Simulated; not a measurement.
Spectroscopic constants of CN, multiplicity 2 (the spin of the measured ground state). The T1 diagnostic near the minimum is 0.088, so single-reference values are doubtful.

D_e counts from the fitted minimum to each atom's lowest state at the same level, without counterpoise.

Codes used: the program with Gaussian orbitals.

Q: What is the computed bond energy D_e (B3LYP/def2-TZVPP)?

A: 750 kJ/mol

Q: Give the bond energy D_e at the level CAM-B3LYP/def2-TZVPP.

A: 737 kJ/mol

Q: Give the bond energy D_e at the level PBE/def2-TZVPP.

A: 825 kJ/mol
